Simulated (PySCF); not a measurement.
Structure problem from calculated spectra and properties.

Formula: C4H8S.

| Quantity | Value |
| --- | --- |
| 1H NMR | chemical shifts (computed TMS as zero) by class: 5.53 (1 H), 5.42 (1 H), 2.05 (3 H), 1.84 (3 H) ppm [GIAO PBE0/pcSseg-1] |
| NMR, other nuclei | isotropic shieldings of nuclei other than C and H, by class: 507 (1 S) ppm [GIAO PBE0/pcSseg-1] |
| Rotational structure | rotational constants A, B, C: 13.884, 1.708, 1.551 GHz [PBE0-D3(BJ)/def2-SVP] |
| Triplet | lowest triplet excitation (Tamm–Dancoff): 3.65 eV [TDA CAM-B3LYP/def2-SVPD] |
| UV, first state | lowest singlet excitation: 5.12 eV (242 nm, f = 0.000) [TDDFT CAM-B3LYP/def2-SVPD] |
| Polarisability | 75.3 au [CAM-B3LYP/def2-SVPD] |
| Valence photoelectron | vertical ionisation energy: 7.90 eV [ΔSCF CAM-B3LYP/def2-SVPD] |
| UV, strongest line | among the 10 lowest singlet transitions: S2 at 5.55 eV (224 nm, f = 0.308) [TDDFT CAM-B3LYP/def2-SVPD] |
| Dipole | 1.49 D [CAM-B3LYP/def2-SVPD] |
| 13C NMR | chemical shifts (computed TMS as zero) by class: 138.0 (1 C), 126.9 (1 C), 22.0 (1 C), 20.0 (1 C) ppm [GIAO PBE0/pcSseg-1] |

Gas-phase values; electronic properties from PySCF, density fitting. Levels stand in brackets. Geometry: PBE0-D3(BJ)/def2-SVP, one conformer, isolated molecule. Each NMR value is the plain mean over a class of atoms that symmetry, rotation or inversion makes alike.

**Question.** Propose a structure and show how it fits.

**Answer.** Numbering: `[CH3:1]/[CH:2]=[CH:3]/[S:4][CH3:5]`. Its formula, C4H8S, gives 1 degree of unsaturation: 0 rings and 1 π bond in the structure found. 4 carbons fall into 4 classes; from least to most shielded: alkene CH carbon [C3] (138.0 ppm), alkene CH carbon [C2] (126.9 ppm), allylic carbon [C1] (22.0 ppm), S-methyl carbon [C5] (20.0 ppm). Hydrogen classes from least to most shielded: 1 H on an alkene CH carbon, C3 (5.53 ppm), 1 H on an alkene CH carbon, C2 (5.42 ppm), 3 H on an S-methyl carbon, C5 (2.05 ppm), 3 H on an allylic carbon, C1 (1.84 ppm). The other shieldings belong to: 507 ppm, sulfide sulfur [S4]. The first electron is taken from the HOMO, whose largest Löwdin shares are 0.46 on the sulfide sulfur, 0.20 on an alkene CH carbon, 0.16 on an alkene CH carbon and 0.07 on the S-methyl carbon. The optimised geometry has point group Cs and is an asymmetric top. Structure: `C/C=C/SC`. Computed isomers that give other values at the same levels: `C=CSCC` (rotational constant A: 16.598 GHz; this holds for the one conformer computed); `CC1(C)CS1` (13C chemical shifts (computed TMS as zero) by class: 41.9 (1 C), 38.6 (1 C), 30.6 (2 C) ppm); `CSC1CC1` (13C chemical shifts (computed TMS as zero) by class: 20.2 (1 C), 18.5 (1 C), 9.4 (2 C) ppm). The assignments are read from this structure; whether some other isomer fits the data as well wasn't checked.

The values belong to the conformer `[CH3:1]/[CH:2]=[CH:3]/[S:4][CH3:5]`: C2–C3–S4–C5 180°.

Wall time of the runs with 13 atoms in the input: PBE0/pcSseg-1 NMR shielding (3 runs), 10 to 12 s each; PBE0-D3(BJ)/def2-SVP geometry optimisation (2 runs), 21 to 36 s each; TDDFT CAM-B3LYP/def2-SVPD, 39 s. They ran on one thread of Arm Neoverse V1 (where recorded). This isn't a like-for-like benchmark. Some hosts were shared with other jobs.
